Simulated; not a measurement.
## Nudged elastic band run: BClH4O

Input:

```yaml
crystal:
  periodic: [false, false, false]
  atoms:
    - { symbol: B, position_ang: [0.57843, -0.87021, 0.429128] }
    - { symbol: O, position_ang: [-0.255839, -0.113558, -0.342269] }
    - { symbol: H, position_ang: [1.14813, -0.299803, 1.280257] }
    - { symbol: H, position_ang: [0.687464, -2.019987, 0.216618] }
    - { symbol: H, position_ang: [-0.54917, 1.279839, -0.271739] }
    - { symbol: Cl, position_ang: [-0.869791, 2.6476, -0.240175] }
    - { symbol: H, position_ang: [-0.739224, -0.623783, -1.071819] }
magnetization:
  spin_polarized: true
basis:
  gaussian: { orbitals: STO-3G }
hamiltonian:
  xc: b3lyp
  dispersion: d4
neb:
  order_check: false
  images: 5
  f_tol: 0.03
  max_iterations: 60
  final_atoms:
    - { symbol: B, position_ang: [0.22727967, -0.21239007, 0.62083937] }
    - { symbol: O, position_ang: [0.12168009, -0.17228963, -0.98895091] }
    - { symbol: H, position_ang: [1.34310959, 0.07403019, 0.84169035] }
    - { symbol: H, position_ang: [-0.13049971, -1.29292282, 0.90419529] }
    - { symbol: H, position_ang: [0.28379018, 0.79210278, -1.27878744] }
    - { symbol: Cl, position_ang: [-0.98661733, 1.12132015, 1.13457594] }
    - { symbol: H, position_ang: [-0.85874249, -0.3097526, -1.23356161] }
  initial_path:
    images:
      - { positions_ang: [[0.57843, -0.87021, 0.429128], [-0.255839, -0.113558, -0.342269], [1.14813, -0.299803, 1.280257], [0.687464, -2.019987, 0.216618], [-0.54917, 1.279839, -0.271739], [-0.869791, 2.6476, -0.240175], [-0.739224, -0.623783, -1.071819]] }
      - { positions_ang: [[0.511955, -0.68655175, 0.47676398], [-0.12718243, -0.11767638, -0.60992397], [1.26226216, -0.23430025, 1.12902571], [0.37705607, -1.75042271, 0.47244035], [-0.50375528, 1.17013737, -0.42956518], [-0.82760435, 2.26858779, 0.13458637], [-0.69273117, -0.64967606, -1.17332627]] }
      - { positions_ang: [[0.44548, -0.50289351, 0.52439995], [0.00147415, -0.12179476, -0.87757894], [1.37639431, -0.1687975, 0.97779443], [0.06664814, -1.48085843, 0.7282627], [-0.45834056, 1.06043573, -0.58739135], [-0.7854177, 1.88957557, 0.50934775], [-0.64623834, -0.67556911, -1.27483354]] }
      - { positions_ang: [[0.37900501, -0.31923526, 0.57203593], [0.13013072, -0.12591314, -1.14523391], [1.49052647, -0.10329475, 0.82656314], [-0.2437598, -1.21129414, 0.98408506], [-0.41292584, 0.9507341, -0.74521753], [-0.74323104, 1.51056336, 0.88410912], [-0.59974552, -0.70146217, -1.37634082]] }
      - { positions_ang: [[0.32842989, -0.2836202, 0.58830374], [0.12731385, -0.14137197, -1.09313958], [1.44138751, -0.04418644, 0.83160555], [-0.20600643, -1.2385037, 0.95745514], [-0.18068717, 0.89785699, -0.92307416], [-0.82435981, 1.38081562, 0.96759806], [-0.68607784, -0.57089231, -1.32874775]] }
      - { positions_ang: [[0.27785478, -0.24800514, 0.60457155], [0.12449697, -0.1568308, -1.04104524], [1.39224855, 0.01492188, 0.83664795], [-0.16825307, -1.26571326, 0.93082522], [0.05155151, 0.84497988, -1.1009308], [-0.90548857, 1.25106789, 1.051087], [-0.77241017, -0.44032246, -1.28115468]] }
      - { positions_ang: [[0.22727967, -0.21239007, 0.62083937], [0.12168009, -0.17228963, -0.98895091], [1.34310959, 0.07403019, 0.84169035], [-0.13049971, -1.29292282, 0.90419529], [0.28379018, 0.79210278, -1.27878744], [-0.98661733, 1.12132015, 1.13457594], [-0.85874249, -0.3097526, -1.23356161]] }
```

Command:

```bash
$ dft run input.yaml --threads 1 --pin off --max-ram 2048MiB --backend cpu --events-out ev --progress --plain --runs-dir out
```

Output, in part (warnings, iteration lines, the closing report on the highest movable image, with atoms numbered from 0):

```
NEB end point (image 0): max|allowed force component| = 9.576e-3 eV/Å (the criterion of neb.relax_end_points is 1.000e-2)
NEB end point (image 6): max|allowed force component| = 8.703e-3 eV/Å (the criterion of neb.relax_end_points is 1.000e-2)
NEB iter   1: max|band force component| = 5.913e0 eV/Å  barrier→ = 1.6417 eV  barrier← = 2.0915 eV  Δτ_max = 0.1982 Å  (147 SCF iters)
NEB iter   2: max|band force component| = 1.983e0 eV/Å  barrier→ = 0.6116 eV  barrier← = 1.0614 eV  Δτ_max = 0.2000 Å  (122 SCF iters)
NEB iter   3: max|band force component| = 2.017e0 eV/Å  barrier→ = 0.7141 eV  barrier← = 1.1639 eV  Δτ_max = 0.0998 Å  (122 SCF iters)
NEB iter   4: max|band force component| = 1.682e0 eV/Å  barrier→ = 0.8111 eV  barrier← = 1.2609 eV  Δτ_max = 0.0993 Å  (120 SCF iters)
NEB iter   5: max|band force component| = 1.290e0 eV/Å  barrier→ = 0.7424 eV  barrier← = 1.1922 eV  Δτ_max = 0.0864 Å  (123 SCF iters)
NEB iter   6: max|band force component| = 6.988e-1 eV/Å  barrier→ = 0.6124 eV  barrier← = 1.0622 eV  Δτ_max = 0.0719 Å  (116 SCF iters)
NEB iter   7: max|band force component| = 4.968e-1 eV/Å  barrier→ = 0.5423 eV  barrier← = 0.9921 eV  CI = image 3  Δτ_max = 0.1004 Å  (112 SCF iters)
NEB iter   8: max|band force component| = 3.831e-1 eV/Å  barrier→ = 0.5892 eV  barrier← = 1.0390 eV  CI = image 3  Δτ_max = 0.1004 Å  (121 SCF iters)
NEB iter   9: max|band force component| = 2.686e-1 eV/Å  barrier→ = 0.6184 eV  barrier← = 1.0683 eV  CI = image 3  Δτ_max = 0.0508 Å  (119 SCF iters)
NEB iter  10: max|band force component| = 4.209e-1 eV/Å  barrier→ = 0.6238 eV  barrier← = 1.0737 eV  CI = image 3  Δτ_max = 0.0256 Å  (110 SCF iters)
NEB iter  11: max|band force component| = 1.492e-1 eV/Å  barrier→ = 0.6156 eV  barrier← = 1.0654 eV  CI = image 3  Δτ_max = 0.0270 Å  (105 SCF iters)
NEB iter  12: max|band force component| = 1.811e-2 eV/Å  barrier→ = 0.6145 eV  barrier← = 1.0643 eV  CI = image 3  Δτ_max = 0.0000 Å  (214 SCF iters)
Total energy: -15138.05842129 eV, -556.3133860377 hartree
Atom 0 at     0.436735    -0.509185     0.399340 Å, force    -0.018385    -0.010455     0.019960 eV/Å
Atom 1 at     0.142868    -0.144086    -0.958724 Å, force    -0.005079     0.003742    -0.004444 eV/Å
Atom 2 at     1.427227    -0.066729     0.840970 Å, force     0.003613     0.005381    -0.008556 eV/Å
Atom 3 at    -0.171076    -1.374379     0.910896 Å, force     0.006265     0.005458    -0.006962 eV/Å
Atom 4 at    -0.354306     1.043465    -0.559042 Å, force     0.003598    -0.018763    -0.011555 eV/Å
Atom 5 at    -0.821596     1.729934     0.647637 Å, force     0.000222     0.005927     0.010036 eV/Å
Atom 6 at    -0.659853    -0.678923    -1.281077 Å, force     0.009765     0.008710     0.001521 eV/Å
Dipole moment:    -0.031399    -0.580260    -0.546352 e Å
```

The forces met the threshold. A vibrational analysis at the climbing image gives one clearly imaginary mode, 370i cm⁻¹: a first-order saddle point. The orbitals stay closed-shell, which can raise the energy where a bond breaks towards radicals; this wasn't checked here. Limits of this set-up: minimal basis.

Final band (atoms are numbered from 1 in the order of the input):

| image | path coordinate (Å) | energy (kcal/mol) | H5–Cl6 (Å) | B1–Cl6 (Å) | O2–H5 (Å) |
| --- | --- | --- | --- | --- | --- |
| 0 | 0.00 | 0.0 | 1.41 | 3.86 | 1.43 |
| 1 | 0.75 | 1.5 | 1.40 | 3.66 | 1.43 |
| 2 | 1.50 | 6.7 | 1.40 | 3.25 | 1.46 |
| 3 | 2.26 | 14.2 | 1.46 | 2.58 | 1.35 |
| 4 | 2.82 | -4.1 | 1.78 | 2.04 | 1.08 |
| 5 | 3.38 | -10.0 | 2.40 | 1.88 | 1.02 |
| 6 | 3.94 | -10.4 | 2.75 | 1.88 | 1.02 |

Run time: 60 s on 1 thread of Intel(R) Xeon(R) Platinum 8488C (Sapphire Rapids), with other jobs on the host, peak memory 0.12 GiB.
